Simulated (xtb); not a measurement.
xtb input:

```bash
xtb mol.xyz --gfn 1 --sp --chrg 0 --uhf 0
```
mol.xyz:
```
1

Be     0.00000000     0.00000000     0.00000000
```

**Question.** Which total energy does the run end on?

**Answer.** -0.70129 Eh (GFN1-xTB).
